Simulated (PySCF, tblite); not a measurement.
# C2H4O3, a complex of two parts: NMR shifts, interaction energy, infrared bands, spin-spin couplings and core binding energies, part 3 of 3

tblite 0.8.0 and PySCF 2.14.0. Atoms count from 0, parts from 1.

## (8) Indirect couplings: B3LYP/pcJ-1

What the job is given:

```
{"job": {"kind": "j", "xc": "B3LYP", "basis": "pcJ-1"}, "charge": 0, "multiplicity": 1, "parts": [{"atoms": "0-5", "charge": 0, "multiplicity": 1}, {"atoms": "6-8", "charge": 0, "multiplicity": 1}]}
C     -0.502148    -0.190608     0.071922
O      0.740040     0.170664    -0.484127
H     -1.257371     0.464443    -0.380316
H     -0.770130    -1.236388    -0.154850
H     -0.525963    -0.045143     1.165074
H      1.440393    -0.364085    -0.105298
O     -0.309996     1.889949    -2.616050
C      0.823934     1.676173    -2.738487
O      1.956340     1.491054    -2.904656
```

With the program's defaults for keys left out, this is: B3LYP/pcJ-1 indirect spin-spin coupling, non-relativistic, gas phase.

Log:

```text
coarse grid: 7912 points
cycle   1  E = -304.0533572007  dE =  6.934e-01  |g| = 1.096e+00  |ddm| = 2.377e+00
cycle   2  E = -303.6750953727  dE =  3.783e-01  |g| = 1.870e+00  |ddm| = 1.387e+00
cycle   3  E = -304.2579941760  dE = -5.829e-01  |g| = 9.478e-02  |ddm| = 8.808e-01
cycle   4  E = -304.2589339666  dE = -9.398e-04  |g| = 6.736e-02  |ddm| = 8.838e-02
cycle   5  E = -304.2596820153  dE = -7.480e-04  |g| = 1.284e-02  |ddm| = 3.730e-02
cycle   6  E = -304.2597071260  dE = -2.511e-05  |g| = 4.131e-03  |ddm| = 7.775e-03
cycle   7  E = -304.2597094153  dE = -2.289e-06  |g| = 2.326e-03  |ddm| = 2.791e-03
final grid: 77528 points
cycle   8  E = -304.3277133158  dE = -1.428e-04  |g| = 8.902e-03  |ddm| = 1.185e-02
cycle   9  E = -304.3276693024  dE =  4.401e-05  |g| = 1.791e-02  |ddm| = 1.177e-02
cycle  10  E = -304.3277246993  dE = -5.540e-05  |g| = 2.981e-03  |ddm| = 8.803e-03
cycle  11  E = -304.3277262121  dE = -1.513e-06  |g| = 9.201e-04  |ddm| = 1.758e-03
cycle  12  E = -304.3277263383  dE = -1.262e-07  |g| = 3.348e-04  |ddm| = 4.683e-04
cycle  13  E = -304.3277263598  dE = -2.150e-08  |g| = 2.449e-05  |ddm| = 1.669e-04
cycle  14  E = -304.3277263599  dE = -6.060e-11  |g| = 1.585e-05  |ddm| = 2.099e-05
converged SCF energy = -304.3277263599

Indirect spin-spin couplings (Hz)
  i      j    bonds     total        FC       PSO       DSO        SD
  0 C    1 O    1     17.579    20.730    -1.328    -0.077    -1.746
  0 C    2 H    1    151.584   150.474     0.225     0.690     0.194
  0 C    3 H    1    143.113   141.900     0.401     0.665     0.147
  0 C    4 H    1    143.033   141.820     0.406     0.659     0.148
  0 C    5 H    2     -2.226    -2.407     0.887    -0.743     0.036
  0 C    6 O   99     -0.367    -0.355    -0.027    -0.006     0.021
  1 O    2 H    2    -13.071   -12.393    -0.923     0.127     0.118
  1 O    3 H    2     -2.634    -2.251    -0.780     0.229     0.167
  1 O    4 H    2     -2.520    -2.119    -0.798     0.233     0.164
  1 O    5 H    1    -77.368   -64.494   -12.248    -0.321    -0.305
  1 O    6 O   99      1.292     1.455    -0.191     0.010     0.019
  1 O    7 C   99      0.578     0.538     0.086    -0.060     0.014
  1 O    8 O   99      1.501     1.653    -0.198     0.008     0.039
  2 H    3 H    2    -12.469   -12.764     2.512    -2.533     0.316
  2 H    4 H    2    -12.576   -12.861     2.532    -2.559     0.312
  2 H    5 H    3     17.368    17.444     4.579    -4.672     0.017
  3 H    4 H    2     -7.129    -7.419     2.665    -2.684     0.310
  3 H    5 H    3      1.143     1.316     1.139    -1.368     0.056
  4 H    5 H    3      1.614     1.762     1.070    -1.288     0.070
  5 H    6 O   99     -0.202    -0.259    -0.175     0.261    -0.029
  6 O    7 C    1     17.330    15.352     5.100    -0.083    -3.040
  6 O    8 O    2      3.071    -6.621     3.376    -0.087     6.403
  7 C    8 O    1     17.333    15.525     5.031    -0.080    -3.142

== part 1 alone, relaxed ==
coarse grid: 4656 points
cycle   1  E = -115.6323292908  dE =  6.308e-02  |g| = 6.429e-01  |ddm| = 1.607e+00
cycle   2  E = -115.5443080799  dE =  8.802e-02  |g| = 9.654e-01  |ddm| = 9.965e-01
cycle   3  E = -115.7043184234  dE = -1.600e-01  |g| = 5.075e-02  |ddm| = 6.315e-01
cycle   4  E = -115.7046824628  dE = -3.640e-04  |g| = 2.529e-02  |ddm| = 3.838e-02
cycle   5  E = -115.7048228158  dE = -1.404e-04  |g| = 5.034e-03  |ddm| = 1.727e-02
cycle   6  E = -115.7048279873  dE = -5.172e-06  |g| = 2.619e-04  |ddm| = 2.916e-03
final grid: 43904 points
cycle   7  E = -115.7298512126  dE = -6.088e-05  |g| = 4.304e-03  |ddm| = 7.421e-03
cycle   8  E = -115.7298494798  dE =  1.733e-06  |g| = 4.980e-03  |ddm| = 5.140e-03
cycle   9  E = -115.7298549249  dE = -5.445e-06  |g| = 4.750e-04  |ddm| = 2.838e-03
cycle  10  E = -115.7298549361  dE = -1.122e-08  |g| = 3.982e-04  |ddm| = 4.458e-04
cycle  11  E = -115.7298549626  dE = -2.651e-08  |g| = 9.626e-06  |ddm| = 2.200e-04
cycle  12  E = -115.7298549626  dE = -1.344e-11  |g| = 2.020e-06  |ddm| = 7.404e-06
converged SCF energy = -115.7298549626

Indirect spin-spin couplings (Hz)
  i      j    bonds     total        FC       PSO       DSO        SD
  0 C    1 O    1     18.925    21.882    -1.199    -0.062    -1.696
  0 C    2 H    1    149.403   148.261     0.358     0.611     0.172
  0 C    3 H    1    142.016   140.789     0.464     0.618     0.145
  0 C    4 H    1    142.012   140.785     0.464     0.618     0.145
  0 C    5 H    2     -2.538    -2.687     0.905    -0.794     0.038
  1 O    2 H    2    -14.531   -13.873    -0.973     0.189     0.126
  1 O    3 H    2     -2.600    -2.206    -0.835     0.275     0.166
  1 O    4 H    2     -2.599    -2.205    -0.835     0.275     0.166
  1 O    5 H    1    -72.560   -59.226   -12.759    -0.253    -0.323
  2 H    3 H    2    -12.420   -12.678     2.678    -2.738     0.317
  2 H    4 H    2    -12.421   -12.679     2.678    -2.738     0.317
  2 H    5 H    3     17.815    17.927     4.779    -4.907     0.016
  3 H    4 H    2     -7.103    -7.374     2.739    -2.779     0.311
  3 H    5 H    3      1.483     1.658     1.244    -1.483     0.064
  4 H    5 H    3      1.484     1.659     1.244    -1.483     0.065

== part 2 alone, relaxed ==
coarse grid: 3264 points
cycle   1  E = -188.4046441741  dE =  6.315e-01  |g| = 9.131e-01  |ddm| = 1.755e+00
cycle   2  E = -188.0884842283  dE =  3.162e-01  |g| = 1.660e+00  |ddm| = 1.028e+00
cycle   3  E = -188.5481270365  dE = -4.596e-01  |g| = 3.866e-02  |ddm| = 6.709e-01
cycle   4  E = -188.5483355114  dE = -2.085e-04  |g| = 1.689e-02  |ddm| = 3.285e-02
cycle   5  E = -188.5483913090  dE = -5.580e-05  |g| = 1.849e-03  |ddm| = 1.032e-02
cycle   6  E = -188.5483917510  dE = -4.420e-07  |g| = 2.227e-04  |ddm| = 6.805e-04
final grid: 33624 points
cycle   7  E = -188.5921905669  dE = -8.426e-05  |g| = 5.257e-03  |ddm| = 7.447e-03
cycle   8  E = -188.5921828768  dE =  7.690e-06  |g| = 8.355e-03  |ddm| = 4.880e-03
cycle   9  E = -188.5921940668  dE = -1.119e-05  |g| = 5.807e-04  |ddm| = 3.446e-03
cycle  10  E = -188.5921941230  dE = -5.623e-08  |g| = 8.596e-05  |ddm| = 2.521e-04
cycle  11  E = -188.5921941236  dE = -5.781e-10  |g| = 6.654e-05  |ddm| = 6.657e-05
cycle  12  E = -188.5921941244  dE = -7.762e-10  |g| = 8.840e-06  |ddm| = 3.312e-05
converged SCF energy = -188.5921941244

Indirect spin-spin couplings (Hz)
  i      j    bonds     total        FC       PSO       DSO        SD
  0 O    1 C    1     20.025    17.964     5.146    -0.067    -3.018
  0 O    2 O    2      3.570    -6.750     3.592    -0.092     6.820
  1 C    2 O    1     20.024    17.963     5.146    -0.067    -3.018
```

It took 24 s on 1 thread of Arm Neoverse V2, shared host; peak memory 0.8 GiB.

Beyond four bonds or across contacts, the largest of 1 Hz or more: O1–O8 1.5 Hz, O1–O6 1.3 Hz.

Couplings of 1 Hz or more over one to four bonds, nine at most for each number (isotopes 13C, 1H, 17O):

| pair | bonds | J (Hz) | Fermi contact (Hz) | dihedral (°) |
| --- | --- | --- | --- | --- |
| C0–H2 | 1 | 151.6 | 150.5 | – |
| C0–H3 | 1 | 143.1 | 141.9 | – |
| C0–H4 | 1 | 143.0 | 141.8 | – |
| O1–H5 | 1 | -77.4 | -64.5 | – |
| C0–O1 | 1 | 17.6 | 20.7 | – |
| C7–O8 | 1 | 17.3 | 15.5 | – |
| O6–C7 | 1 | 17.3 | 15.4 | – |
| O1–H2 | 2 | -13.1 | -12.4 | – |
| H2–H4 | 2 | -12.6 | -12.9 | – |
| H2–H3 | 2 | -12.5 | -12.8 | – |
| H3–H4 | 2 | -7.1 | -7.4 | – |
| O6–O8 | 2 | 3.1 | -6.6 | – |
| O1–H3 | 2 | -2.6 | -2.3 | – |
| O1–H4 | 2 | -2.5 | -2.1 | – |
| C0–H5 | 2 | -2.2 | -2.4 | – |
| H2–H5 | 3 | 17.4 | 17.4 | 179 |
| H4–H5 | 3 | 1.6 | 1.8 | 60 |
| H3–H5 | 3 | 1.1 | 1.3 | -63 |

Quadrupole couplings from the field gradients of the same density:

| atom | isotope | eQq/h (MHz) | η |
| --- | --- | --- | --- |
| O1 | 17O | 12.1 | 0.89 |
| O6 | 17O | -4.273 | 0.10 |
| O8 | 17O | -4.181 | 0.10 |

Against the parts alone, each relaxed by itself:

| pair | alone (Hz) | in the cluster | change (Hz) |
| --- | --- | --- | --- |
| O1–H5 | -72.6 | -77.4 | -4.8 |
| O6–C7 | 20.0 | 17.3 | -2.7 |
| C7–O8 | 20.0 | 17.3 | -2.7 |
| C0–H2 | 149.4 | 151.6 | +2.2 |
| O1–H2 | -14.5 | -13.1 | +1.5 |
| C0–O1 | 18.9 | 17.6 | -1.3 |

## (9) X-ray photoelectron lines: SCAN, X2C

The job, as its differences from that of step 8:

```diff
@@ -1,2 +1,2 @@
-{"job": {"kind": "j", "xc": "B3LYP", "basis": "pcJ-1"}, "charge": 0, "multiplicity": 1, "parts": [{"atoms": "0-5", "charge": 0, "multiplicity": 1}, {"atoms": "6-8", "charge": 0, "multiplicity": 1}]}
+{"job": {"kind": "xps", "holes": 3}, "charge": 0, "multiplicity": 1, "parts": [{"atoms": "0-5", "charge": 0, "multiplicity": 1}, {"atoms": "6-8", "charge": 0, "multiplicity": 1}]}
 C     -0.502148    -0.190608     0.071922
```

Method: delta-SCF UKS SCAN, pcX-2 on the ionised atom, pcseg-1 elsewhere, spin-free X2C.

Log:

```text
ground state, core basis on atom 0 (C), 121 functions
  cycle   1  E = -304.17176895  |g| = 9.29e-01
  cycle   2  E = -303.80308206  |g| = 1.69e+00
  cycle   3  E = -304.32883151  |g| = 1.15e-01
  cycle   4  E = -304.33095136  |g| = 5.71e-02
  cycle   5  E = -304.33152763  |g| = 2.12e-02
  cycle   6  E = -304.33158089  |g| = 1.24e-02
  cycle   7  E = -304.33160718  |g| = 4.85e-03
  cycle   8  E = -304.33161133  |g| = 1.14e-03
  cycle   9  E = -304.33161153  |g| = 1.10e-04
  E(ground) = -304.34621136 Eh
hole in C 1s of atom 0
  cycle   1  E = -293.04318484  |g| = 1.49e+00
  cycle   2  E = -291.70520585  |g| = 2.03e+00
  cycle   3  E = -293.45531590  |g| = 5.63e-01
  cycle   4  E = -293.51788938  |g| = 4.11e-01
  cycle   5  E = -293.56675555  |g| = 1.88e-01
  cycle   6  E = -293.57632756  |g| = 1.13e-01
  cycle   7  E = -293.58121927  |g| = 1.71e-02
  cycle   8  E = -293.58135510  |g| = 1.13e-02
  cycle   9  E = -293.58141473  |g| = 5.29e-03
  cycle  10  E = -293.58143435  |g| = 1.90e-03
  cycle  11  E = -293.58143943  |g| = 4.19e-04
  E(ion) = -293.59476378 Eh   <S^2> = 0.7715   hole on atom = 1.000   binding energy = 292.562 eV
ground state, core basis on atom 1 (O), 121 functions
  cycle   1  E = -304.36020297  |g| = 9.24e-02
  cycle   2  E = -304.36015176  |g| = 2.57e-02
  cycle   3  E = -304.36003793  |g| = 3.69e-02
  cycle   4  E = -304.36027355  |g| = 3.39e-03
  cycle   5  E = -304.36027428  |g| = 9.70e-04
  cycle   6  E = -304.36027456  |g| = 5.17e-04
  cycle   7  E = -304.36027580  |g| = 9.50e-05
  E(ground) = -304.37311862 Eh
hole in O 1s of atom 1
  cycle   1  E = -283.75044541  |g| = 2.21e+00
  cycle   2  E = -283.43981016  |g| = 2.11e+00
  cycle   3  E = -284.51039371  |g| = 3.61e-01
  cycle   4  E = -284.53841694  |g| = 1.15e-01
  cycle   5  E = -284.54139544  |g| = 7.30e-02
  cycle   6  E = -284.54307885  |g| = 2.77e-02
  cycle   7  E = -284.54331020  |g| = 1.40e-02
  cycle   8  E = -284.54338328  |g| = 3.37e-03
  cycle   9  E = -284.54338818  |g| = 8.64e-04
  cycle  10  E = -284.54338859  |g| = 1.82e-04
  E(ion) = -284.55723629 Eh   <S^2> = 0.7620   hole on atom = 1.000   binding energy = 539.218 eV
ground state, core basis on atom 7 (C), 121 functions
  cycle   1  E = -304.33871214  |g| = 6.02e-02
  cycle   2  E = -304.33863220  |g| = 3.25e-02
  cycle   3  E = -304.33866747  |g| = 2.94e-02
  cycle   4  E = -304.33882235  |g| = 3.23e-03
  cycle   5  E = -304.33882382  |g| = 1.41e-03
  cycle   6  E = -304.33882444  |g| = 3.06e-04
  E(ground) = -304.35472999 Eh
hole in C 1s of atom 7
  cycle   1  E = -292.92945997  |g| = 1.49e+00
  cycle   2  E = -287.48348765  |g| = 2.70e+00
  cycle   3  E = -292.98296123  |g| = 1.02e+00
  cycle   4  E = -293.31468874  |g| = 5.25e-01
  cycle   5  E = -293.29426490  |g| = 5.90e-01
  cycle   6  E = -293.36157900  |g| = 4.26e-01
  cycle   7  E = -293.06907792  |g| = 6.56e-01
  cycle   8  E = -293.22487922  |g| = 4.54e-01
  cycle   9  E = -293.42607822  |g| = 1.02e-01
  cycle  10  E = -293.22925224  |g| = 4.65e-01
  cycle  11  E = -293.21320014  |g| = 4.71e-01
  cycle  12  E = -293.21933763  |g| = 4.64e-01
  cycle  13  E = -293.21705068  |g| = 4.66e-01
  cycle  14  E = -293.42842171  |g| = 7.28e-02
  cycle  15  E = -293.43204841  |g| = 3.73e-02
  cycle  16  E = -293.43335474  |g| = 1.12e-02
  cycle  17  E = -293.43337118  |g| = 1.12e-02
  cycle  18  E = -293.43342140  |g| = 1.04e-02
  cycle  19  E = -293.43339661  |g| = 1.11e-02
  cycle  20  E = -293.43348767  |g| = 3.78e-03
  cycle  21  E = -293.43349193  |g| = 3.65e-03
  cycle  22  E = -293.43347469  |g| = 5.90e-03
  cycle  23  E = -293.43350135  |g| = 2.65e-03
  cycle  24  E = -293.43350671  |g| = 1.27e-03
  cycle  25  E = -293.43350791  |g| = 7.70e-04
  cycle  26  E = -293.43350815  |g| = 2.99e-04
  E(ion) = -293.44932882 Eh   <S^2> = 0.8980   hole on atom = 1.000   binding energy = 296.751 eV

== part 1 alone, relaxed ==
ground state, core basis on atom 0 (C), 79 functions
  cycle   1  E = -115.66734178  |g| = 5.75e-01
  cycle   2  E = -115.56337751  |g| = 9.32e-01
  cycle   3  E = -115.73028028  |g| = 6.94e-02
  cycle   4  E = -115.73101229  |g| = 3.49e-02
  cycle   5  E = -115.73128167  |g| = 5.82e-03
  cycle   6  E = -115.73128911  |g| = 5.43e-04
  cycle   7  E = -115.73128966  |g| = 1.21e-04
  E(ground) = -115.73434992 Eh
hole in C 1s of atom 0
  cycle   1  E = -104.44860584  |g| = 1.49e+00
  cycle   2  E = -103.84558092  |g| = 1.80e+00
  cycle   3  E = -104.92767128  |g| = 3.99e-01
  cycle   4  E = -104.96357778  |g| = 2.39e-01
  cycle   5  E = -104.98434374  |g| = 3.57e-02
  cycle   6  E = -104.98480509  |g| = 6.32e-03
  cycle   7  E = -104.98483480  |g| = 2.64e-03
  cycle   8  E = -104.98484295  |g| = 1.21e-03
  cycle   9  E = -104.98484496  |g| = 2.76e-04
  E(ion) = -104.98691503 Eh   <S^2> = 0.7715   hole on atom = 1.000   binding energy = 292.453 eV
ground state, core basis on atom 1 (O), 79 functions
  cycle   1  E = -115.76026499  |g| = 9.20e-02
  cycle   2  E = -115.76025528  |g| = 1.83e-02
  cycle   3  E = -115.76019422  |g| = 2.65e-02
  cycle   4  E = -115.76031955  |g| = 2.57e-03
  cycle   5  E = -115.76032107  |g| = 4.26e-04
  E(ground) = -115.76191068 Eh
hole in O 1s of atom 1
  cycle   1  E = -95.16240217  |g| = 2.21e+00
  cycle   2  E = -94.86307149  |g| = 2.10e+00
  cycle   3  E = -95.92176325  |g| = 3.49e-01
  cycle   4  E = -95.95066987  |g| = 5.13e-02
  cycle   5  E = -95.95142454  |g| = 2.65e-02
  cycle   6  E = -95.95173955  |g| = 6.14e-03
  cycle   7  E = -95.95175646  |g| = 1.18e-03
  cycle   8  E = -95.95175767  |g| = 3.26e-04
  E(ion) = -95.95400796 Eh   <S^2> = 0.7616   hole on atom = 1.000   binding energy = 539.000 eV

== part 2 alone, relaxed ==
ground state, core basis on atom 1 (C), 73 functions
  cycle   1  E = -188.52350438  |g| = 7.57e-01
  cycle   2  E = -188.22622437  |g| = 1.50e+00
  cycle   3  E = -188.62466031  |g| = 4.94e-02
  cycle   4  E = -188.62508183  |g| = 1.61e-02
  cycle   5  E = -188.62512800  |g| = 3.69e-03
  cycle   6  E = -188.62513100  |g| = 2.57e-04
  E(ground) = -188.63486484 Eh
hole in C 1s of atom 1
  cycle   1  E = -177.19499528  |g| = 1.49e+00
  cycle   2  E = -176.28756953  |g| = 2.07e+00
  cycle   3  E = -177.49537431  |g| = 7.52e-01
  cycle   4  E = -177.68383123  |g| = 1.30e-01
  cycle   5  E = -177.68900115  |g| = 2.88e-02
  cycle   6  E = -177.68924908  |g| = 1.02e-02
  cycle   7  E = -177.68906991  |g| = 2.40e-02
  cycle   8  E = -177.68929732  |g| = 1.34e-03
  cycle   9  E = -177.68930042  |g| = 5.71e-04
  cycle  10  E = -177.68930140  |g| = 1.15e-04
  E(ion) = -177.69902028 Eh   <S^2> = 0.7759   hole on atom = 1.000   binding energy = 297.579 eV
```

Run time: 23 s. Hardware: 1 thread of Arm Neoverse V2, shared host; peak memory 0.53 GiB.

The holes in one table. −ε is the ground-state orbital energy:

| hole | stands for | environment | ΔSCF (eV) | −ε (eV) | ⟨S²⟩ |
| --- | --- | --- | --- | --- | --- |
| C1s on C0 | C0 | carbon bonded to O, 3 H | 292.56 | 274.8 | 0.771 |
| O1s on O1 | O1 | oxygen bonded to C, H | 539.22 | 516.8 | 0.762 |
| C1s on C7 | C7 | carbon bonded to 2 O | 296.75 (doubtful) | 278.1 | 0.898 |

Doubtful: the ion did not converge, its hole moved, or its ⟨S²⟩ is well above 0.75.

What binding changes (parts relaxed alone, same level, their own basis):

| hole | alone (eV) | in the cluster | change (eV) |
| --- | --- | --- | --- |
| C1s on C0 | 292.45 | 292.56 | +0.11 |
| O1s on O1 | 539.00 | 539.22 | +0.22 |

## (10) Side by side

Energies in kcal/mol, with wall time:

| run | counterpoise | BSSE | electrostatic | Pauli | orbital | dispersion | time |
| --- | --- | --- | --- | --- | --- | --- | --- |
| wB97M-D3(BJ)/def2-TZVPD | -3.44 | 0.06 | -5.36 | 4.25 | -1.21 | -1.18 | 43 s |
| PBE0-D3(BJ)/def2-TZVPD | -3.30 | 0.06 | -5.01 | 3.86 | -1.29 | -0.91 | 20 s |

## (11) Outcome

This closing draws on all 3 parts.

```
                                                    quantity                                                                                   value
                                   binding energy (GFN2-xTB)                                                                          -2.93 kcal/mol
                                                 point group                                                                                      C1
                        rotational constants (main isotopes)                                                                    9.50, 2.55, 2.04 GHz
                       shieldings of C, H, O (PBE0/pcSseg-2)  C7 51.1, C0 130.0, H2 27.7, H4 27.7, H3 27.7, H5 31.4, O8 207.2, O6 209.3 ppm and more
                             largest proton shift on binding                                                                           H5, +0.38 ppm
  interaction energy, counterpoise (wB97M-D3(BJ)/def2-TZVPD)                                                                          -3.44 kcal/mol
                                         superposition error                                                                           0.06 kcal/mol
                           binding energy (with deformation)                                                                          -3.34 kcal/mol
      strongest single infrared mode (PBE0-D3(BJ)/def2-SVPD)                                                                               2498 cm⁻¹
                 largest coupling of the table (B3LYP/pcJ-1)                                                                 1J(C,H) C0–H2, 151.6 Hz
C1s binding energies, SCAN/pcX-2 (standing for 1 of 2 atoms)                                                                            C0 292.56 eV
O1s binding energies, SCAN/pcX-2 (standing for 1 of 3 atoms)                                                                            O1 539.22 eV
 range of the interaction energy over the runs of this table                                                                 -3.44 to -3.30 kcal/mol
```

In the structure that the search hands on, at its xTB geometry, the leading contact, judged by the atoms' radii, is O1···C7 (inside the van der Waals sum, 2.64 Å). A later relaxation moves these distances. The start of the PBE0/def2-SVPD relaxation was shaken at random by about 0.01 Å, so part of the energy gained, and of the first lengths quoted, undoes that. The optimisation took 9 steps and gained 0.158 eV; among the close pairs (by a distance rule), C0–H2 changed most, from 1.135 to 1.097 Å. Hydrogens of an XH3 group are listed apart at this fixed geometry; free rotation makes them one line at their mean. At PBE0/pcSseg-2: The widest tensor belongs to C7: span 352 ppm, with a paramagnetic part of -213 ppm. On binding (GIAO PBE0/pcSseg-2 NMR shielding, non-relativistic, gas phase), H5 moves most among the protons, 0.38 ppm downfield. A part with a negative deformation was relaxed at another level. No mode is imaginary at PBE0-D3(BJ)/def2-SVPD; the softest lies at 32 cm⁻¹. The interaction energy runs from -3.44 (wB97M-D3(BJ)/def2-TZVPD) to -3.30 kcal/mol (PBE0-D3(BJ)/def2-TZVPD).
